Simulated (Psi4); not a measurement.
**A workflow on H4SSi (sulfanylsilane)**

Wanted: a structure relaxation (singlet H4SSi, r2SCAN/6-31+G*), then the energy (doublet H4SSi+, U-r2SCAN/6-31+G*), then a structure relaxation (doublet H4SSi+, U-r2SCAN/6-31+G*), then the energy (singlet H4SSi, r2SCAN/6-31+G*) of H4SSi and its partners. 

The results are computed with Psi4 1.11.

### Step 1. The system as given

The species is H4SSi (6 atoms), typed as a singlet with charge 0. SMILES: `[SiH3]S`. The shape was changed from the relaxed one by the stated rule. The run starts from this shape.

Bond lengths: Si1–S2 2.084 Å, Si1–H3 1.498 Å, Si1–H4 1.539 Å, Si1–H5 1.515 Å, S2–H6 1.450 Å. Angles: Si1–S2–H6 91.1°, S2–Si1–H3 118.3°, S2–Si1–H4 105.6°, S2–Si1–H5 113.9°, H3–Si1–H4 108.6°, H3–Si1–H5 104.3°, H4–Si1–H5 105.4°.

### Step 2. A geometry optimisation at r2SCAN/6-31+G(d) (density fitting, Cartesian functions) (run 1)

The input, calc.inp:

```
memory 1600 mb

molecule m {
  0 1
  Si    -0.144749    -0.237801    -0.348429
  S      0.989927    -0.071988     1.391967
  H     -1.619990     0.008485    -0.260756
  H      0.084298    -1.672328    -0.856687
  H      0.319372     0.665633    -1.472718
  H      0.494968     1.271318     1.621026
  units angstrom
}


opt('r2scan/6-31+G*')
```

Launch:

```
$ psi4 calc.inp calc.out -n 1
```

calc.out:

```text
Psi4 1.11 release

gradient() will perform analytic gradient computation.

   => Loading Basis Set <=

    Name: 6-31+G*
    Role: ORBITAL
    Keyword: BASIS

         ---------------------------------------------------------
                                   SCF
                              RKS Reference
                        1 Threads,   1525 MiB Core
         ---------------------------------------------------------

  ==> Geometry <==

    Molecular point group: c1
    Full point group: C1

    Geometry (in Angstrom), charge = 0, multiplicity = 1:

[... 198 lines left out ...]
    VV10 Nonlocal Energy =                  0.0000000000000000
[... 322 lines left out ...]
    One-Electron Energy =               -1131.4521640959128490
[... 241 lines left out ...]
    Final Occupation by Irrep:
[... 237 lines left out ...]
   @DF-RKS iter   7:  -690.00611531518985   -1.43245e-11   2.01544e-08 DIIS
[... 243 lines left out ...]
   @DF-RKS iter   4:  -690.00612077360063   -3.70801e-09   3.36948e-07 DIIS
[... 243 lines left out ...]
   @DF-RKS iter   2:  -690.00612420310688   -2.11701e-07   4.82665e-06 DIIS
[... 243 lines left out ...]
   @DF-RKS iter   0:  -690.00608632831643   -6.90006e+02   9.04742e-05
[... 223 lines left out ...]
    Weights Tolerance      =       1.00E-15
[... 192 lines left out ...]
	  Convergence Criteria     1.00e-06 *    3.00e-04 *             o    1.20e-03 *             o
[... 4 lines left out ...]
Next Geometry in Ang
	Fragment 1 (Ang)

	   Si  -0.5396024446  -0.1318406735  -0.9348164742
	    S   0.5387294983   0.0917060539   0.9114518415
	    H  -1.9988197604   0.0903763052  -0.7494719006
	    H  -0.2884946583  -1.5330301382  -1.3524244399
	    H  -0.0447067332   0.8066116355  -1.9776148387
	    H   0.1982821809   1.3810563591   1.1217486204

    Final optimized geometry and variables:
    Molecular point group: c1
    Full point group: C1

    Geometry (in Angstrom), charge = 0, multiplicity = 1:

    SI          -0.539458627621    -0.131883155785    -0.934854975919
    S            0.539332678483     0.091924568568     0.911265632432
    H           -1.998547097932     0.090849382667    -0.749143814912
    H           -0.288687486606    -1.533113647966    -1.352510879921
    H           -0.044650164391     0.806302074234    -1.977955106359
    H            0.197398780704     1.380800320297     1.122071953120

    Psi4 run time: 0:00:59.62

[set-up sections that repeat, and orbital energies of the middle runs, are left out above]
```

On the terminal:

```text
Optimizer: Optimization complete!
```

It took 62 s on 1 thread of Intel Xeon Platinum 8259CL at 2.50GHz (Skylake/Cascade Lake), shared host; peak memory 0.72 GiB.

Steps, from the record of the run:

| step | energy from the first frame kept (eV) | largest force (eV/Å) |
| --- | --- | --- |
| 0 | 0.0000 | 2.4165 |
| 1 | -0.2113 | 0.7157 |
| 2 | -0.2227 | 0.2048 |
| 3 | -0.2241 | 0.0557 |
| 4 | -0.2243 | 0.0237 |
| 5 | -0.2243 | 0.0198 |
| 6 | -0.2244 | 0.0205 |
| 7 | -0.2244 | 0.0174 |

After the run. Bond lengths: Si1–S2 2.150 Å, Si1–H3 1.488 Å, Si1–H4 1.483 Å, Si1–H5 1.488 Å, S2–H6 1.350 Å. Angles: Si1–S2–H6 96.1°, S2–Si1–H3 111.7°, S2–Si1–H4 104.8°, S2–Si1–H5 111.7°, H3–Si1–H4 110.0°, H3–Si1–H5 108.6°, H4–Si1–H5 110.0°.

### Step 3. The doublet cation: the energy at U-r2SCAN/6-31+G(d) (density fitting, Cartesian functions) (run 2)

The input, job.in:

```
memory 1600 MB

molecule {
  1 2
  Si    -0.119433    -0.267539    -0.406890
  S      0.959359    -0.043731     1.439231
  H     -1.578521    -0.044806    -0.221179
  H      0.131339    -1.668769    -0.824546
  H      0.375376     0.670646    -1.449990
  H      0.617425     1.245144     1.650037
  units angstrom
  symmetry c1
}

set globals {
  reference uks
}

e_tot, wfn = energy('r2scan/6-31+G*', return_wfn=True)
```

Launch:

```
$ psi4 -i job.in -o job.out -n 1
```

job.out:

```text
Psi4 1.11 release

   => Loading Basis Set <=

    Name: 6-31+G*
    Role: ORBITAL
    Keyword: BASIS

         ---------------------------------------------------------
                                   SCF
                              UKS Reference
                        1 Threads,   1525 MiB Core
         ---------------------------------------------------------

  ==> Geometry <==

    Molecular point group: c1
    Full point group: C1

    Geometry (in Angstrom), charge = 1, multiplicity = 2:

[... 144 lines left out ...]
   @DF-UKS iter SAD:  -689.69252148049952   -6.89693e+02   0.00000e+00
[... 2 lines left out ...]
   @DF-UKS iter   3:  -689.63635471687712   -1.15690e-01   2.04326e-03 ADIIS/DIIS
[... 2 lines left out ...]
   @DF-UKS iter   6:  -689.64626994495291   -1.19560e-04   2.95748e-05 DIIS
[... 2 lines left out ...]
   @DF-UKS iter   9:  -689.64627247425892   -1.43547e-08   5.97276e-07 DIIS
[... 10 lines left out ...]
   @S^2 Expected:                7.500000000E-01
[... 2 lines left out ...]
   @S   Observed:                5.000000000E-01
[... 50 lines left out ...]
    Nuclear Repulsion Energy =             88.7708013476793951
[... 2 lines left out ...]
    DFT Exchange-Correlation Energy =     -47.7097671519451012
[... 2 lines left out ...]
    Total Energy =                       -689.6462724742589216
[... 1 line left out ...]
  UHF NO Occupations:
  HONO-2 :   15  A 1.9989716
  HONO-1 :   16  A 1.9983909
  HONO-0 :   17  A 1.0000000
  LUNO+0 :   18  A 0.0016091
  LUNO+1 :   19  A 0.0010284
  LUNO+2 :   20  A 0.0004141
  LUNO+3 :   21  A 0.0002432

Computation Completed

Properties will be evaluated at   0.000000,   0.000000,   0.000000 [a0]

Properties computed using the SCF density matrix

 Multipole Moments:

 ------------------------------------------------------------------------------------
     Multipole            Electronic (a.u.)      Nuclear  (a.u.)        Total (a.u.)
 ------------------------------------------------------------------------------------

 L = 1.  Multiply by 2.5417464519 to convert [e a0] to [Debye]
 Dipole X            :          1.8365292           -1.9985431           -0.1620138
 Dipole Y            :         -0.0850661            0.6978133            0.6127472
 Dipole Z            :          2.8691861           -2.7689360            0.1002501
 Magnitude           :                                                    0.6416835

 ------------------------------------------------------------------------------------

	total time  =         11 seconds =       0.18 minutes

    Psi4 run time: 0:00:10.98
```

Run time: 13 s. Hardware: 1 thread of Intel Xeon Platinum 8259CL at 2.50GHz (Skylake/Cascade Lake), shared host; peak memory 0.68 GiB.

### Step 4. The doublet cation: a geometry optimisation at U-r2SCAN/6-31+G(d) (density fitting, Cartesian functions) (run 3)

The input, h4ssi.xyz:

```xyz
6
H4SSi
Si    -0.119433    -0.267539    -0.406890
S      0.959359    -0.043731     1.439231
H     -1.578521    -0.044806    -0.221179
H      0.131339    -1.668769    -0.824546
H      0.375376     0.670646    -1.449990
H      0.617425     1.245144     1.650037
```

The input, run.py:

```python
import psi4

psi4.set_memory('1600 MB')
psi4.set_num_threads(1)
psi4.set_output_file('run.log', False)

with open('h4ssi.xyz') as f:
    atoms = ''.join(f.readlines()[2:])
m = psi4.geometry('1 2\n' + atoms + 'symmetry c1')

psi4.set_options({
    'reference': 'uks',
})

E = psi4.optimize('r2scan/6-31+G*')
print(f'total energy {E:.8f} hartree = {E * 27.211386:.5f} eV')
m.save_xyz_file('final.xyz', False)
```

Launch:

```
$ python run.py
```

run.log:

```text
-----------------------------------------

    			 OPTKING 3.0: for geometry optimizations

    			        with contributions from

    			-----------------------------------------

[... 422 lines left out ...]
	  Convergence Criteria     1.00e-06 *    3.00e-04 *             o    1.20e-03 *             o
[... 440 lines left out ...]
	                                 ==> Convergence Check <==
[... 300 lines left out ...]
    Weights Tolerance      =       1.00E-15
[... 264 lines left out ...]
   @DF-UKS iter   5:  -689.65326028985828   -4.23807e-08   1.11762e-06 DIIS
[... 64 lines left out ...]
  @DF-UKS Final Energy:  -689.65326029494872
[... 190 lines left out ...]
	                                 ==> Convergence Check <==
[... 215 lines left out ...]
   @DF-UKS iter   6:  -689.65326200467280   -4.46789e-11   2.92220e-08 DIIS
[... 67 lines left out ...]
    Two-Electron Energy =                 387.9829261821624868
[... 193 lines left out ...]
	  Convergence Criteria     1.00e-06 *    3.00e-04 *             o    1.20e-03 *             o
[... 4 lines left out ...]
Next Geometry in Ang
	Fragment 1 (Ang)

	   Si  -0.5574742203  -0.1798725821  -0.9915895850
	    S   0.5484545044   0.1310714921   0.9488440705
	    H  -1.9459800744   0.1300941179  -0.5764061302
	    H  -0.2513472030  -1.5805014515  -1.3212927696
	    H   0.0626833195   0.8661401691  -1.8387808774
	    H   0.1987582496   1.4268774851   1.1492615724

    Final optimized geometry and variables:
    Molecular point group: c1
    Full point group: C1

    Geometry (in Angstrom), charge = 1, multiplicity = 2:

    SI          -0.557214874146    -0.180001019429    -0.991241538566
    S            0.548623363647     0.130939565958     0.948947273005
    H           -1.945748577388     0.130476872990    -0.576464331360
    H           -0.251356305581    -1.580598316786    -1.321344902543
    H            0.062398843083     0.866305577433    -1.838507412194
    H            0.198392126199     1.426686550455     1.148647192285
```

On the terminal:

```text
Optimizer: Optimization complete!
total energy -689.65326200 hartree = -18766.42112 eV
```

Run time: 83 s. Hardware: 1 thread of Intel Xeon Platinum 8259CL at 2.50GHz (Skylake/Cascade Lake), shared host; peak memory 0.72 GiB.

Step by step:

| step | energy from the first frame kept (eV) | largest force (eV/Å) |
| --- | --- | --- |
| 0 | 0.0000 | 2.1456 |
| 1 | -0.1429 | 1.0893 |
| 2 | -0.1830 | 0.2885 |
| 3 | -0.1886 | 0.1571 |
| 4 | -0.1901 | 0.0377 |
| 5 | -0.1902 | 0.0382 |

After the run. Bond lengths: Si1–S2 2.255 Å, Si1–H3 1.482 Å, Si1–H4 1.471 Å, Si1–H5 1.482 Å, S2–H6 1.357 Å. Angles: Si1–S2–H6 97.6°, S2–Si1–H3 100.9°, S2–Si1–H4 102.9°, S2–Si1–H5 100.9°, H3–Si1–H4 117.2°, H3–Si1–H5 113.8°, H4–Si1–H5 117.2°.

### Step 5. The energy at r2SCAN/6-31+G(d) (density fitting, Cartesian functions) (run 4)

The input, job.in:

```
memory 1600 mb

molecule system {
  0 1
  Si
  S 1 R2
  H 1 R3 2 A3
  H 1 R4 3 A4 2 D4
  H 1 R5 4 A5 3 D5
  H 2 R6 1 A6 4 D6

  R2 = 2.254749
  R3 = 1.482047
  A3 = 100.94048
  R4 = 1.471119
  A4 = 117.19628
  D4 = 110.73292
  R5 = 1.482073
  A5 = 117.1894
  D5 = -140.74502
  R6 = 1.35702
  A6 = 97.56954
  D6 = -179.97179
  units angstrom
  symmetry c1
}


e = energy("r2scan/6-31+G*")
```

Launch:

```
$ psi4 -i job.in -o job.out -n 1
```

job.out:

```text
Psi4 1.11 release

   => Loading Basis Set <=

    Name: 6-31+G*
    Role: ORBITAL
    Keyword: BASIS

         ---------------------------------------------------------
                                   SCF
                              RKS Reference
                        1 Threads,   1525 MiB Core
         ---------------------------------------------------------

  ==> Geometry <==

    Molecular point group: c1
    Full point group: C1

    Geometry (in Angstrom), charge = 0, multiplicity = 1:

[... 142 lines left out ...]
                           Total Energy        Delta E     RMS |[F,P]|
[... 2 lines left out ...]
   @DF-RKS iter   1:  -689.92708445791459   -2.94922e-01   5.84634e-03 ADIIS/DIIS
[... 1 line left out ...]
   @DF-RKS iter   3:  -689.99572581817711   -7.02507e-02   7.89188e-04 ADIIS/DIIS
[... 1 line left out ...]
   @DF-RKS iter   5:  -689.99717141627502   -1.27680e-04   5.08962e-05 DIIS
[... 1 line left out ...]
   @DF-RKS iter   7:  -689.99717673829798   -3.03091e-07   1.86319e-06 DIIS
[... 1 line left out ...]
  Energy and wave function converged.
[... 33 lines left out ...]
  @DF-RKS Final Energy:  -689.99717674675333
[... 3 lines left out ...]
    Nuclear Repulsion Energy =             86.2832327701924129
    One-Electron Energy =               -1125.2325649550807611
    Two-Electron Energy =                 396.9351672817883809
    DFT Exchange-Correlation Energy =     -47.9830118436533510
    Empirical Dispersion Energy =           0.0000000000000000
    VV10 Nonlocal Energy =                  0.0000000000000000
    Total Energy =                       -689.9971767467533255

Computation Completed

Properties will be evaluated at   0.000000,   0.000000,   0.000000 [a0]

Properties computed using the SCF density matrix

 Multipole Moments:

 ------------------------------------------------------------------------------------
     Multipole            Electronic (a.u.)      Nuclear  (a.u.)        Total (a.u.)
 ------------------------------------------------------------------------------------

 L = 1.  Multiply by 2.5417464519 to convert [e a0] to [Debye]
 Dipole X            :         -0.7618935            1.0695271            0.3076335
 Dipole Y            :         -0.4658203            0.6541907            0.1883704
 Dipole Z            :          1.9775456           -2.8647096           -0.8871640
 Magnitude           :                                                    0.9576960

 ------------------------------------------------------------------------------------

	total time  =          7 seconds =       0.12 minutes

    Psi4 run time: 0:00:07.12
```

Wall time 8.7 s (1 thread of Intel Xeon Platinum 8259CL at 2.50GHz (Skylake/Cascade Lake), shared host); peak memory 0.68 GiB.

### Step 6. Outcome

```
                                                               quantity          value
                         run 1, r2SCAN/6-31+G*: total energy at the end  -690.00613 Eh
                                   run 1, r2SCAN/6-31+G*: dipole moment         1.46 D
                                     run 1, r2SCAN/6-31+G*: HOMO energy       -6.54 eV
                                     run 1, r2SCAN/6-31+G*: LUMO energy       -0.52 eV
                                   run 1, r2SCAN/6-31+G*: HOMO–LUMO gap        6.02 eV
                                    doublet cation, run 2: total energy  -689.64627 Eh
              doublet cation, run 2: HOMO energy (highest over α and β)      -14.63 eV
               doublet cation, run 2: LUMO energy (lowest over α and β)      -12.84 eV
                                            doublet cation, run 2: ⟨S²⟩          0.757
                         doublet cation, run 3: total energy at the end  -689.65326 Eh
              doublet cation, run 3: HOMO energy (highest over α and β)      -14.66 eV
               doublet cation, run 3: LUMO energy (lowest over α and β)      -12.42 eV
                                            doublet cation, run 3: ⟨S²⟩          0.756
                                    run 4, r2SCAN/6-31+G*: total energy  -689.99718 Eh
                                   run 4, r2SCAN/6-31+G*: dipole moment         2.43 D
                                     run 4, r2SCAN/6-31+G*: HOMO energy       -6.06 eV
                                     run 4, r2SCAN/6-31+G*: LUMO energy       -1.04 eV
                                   run 4, r2SCAN/6-31+G*: HOMO–LUMO gap        5.01 eV
adiabatic ionisation energy (to the doublet cation, no zero-point term)       9.602 eV
```

What this shows: The adiabatic ionisation energy (to the doublet cation, no zero-point term) is 9.60 eV (926 kJ/mol). The optimisation (run 1, r2SCAN/6-31+G*) took 8 steps and changed the energy by -0.224 eV. The optimisation (doublet cation, run 3) took 6 steps and changed the energy by -0.190 eV.
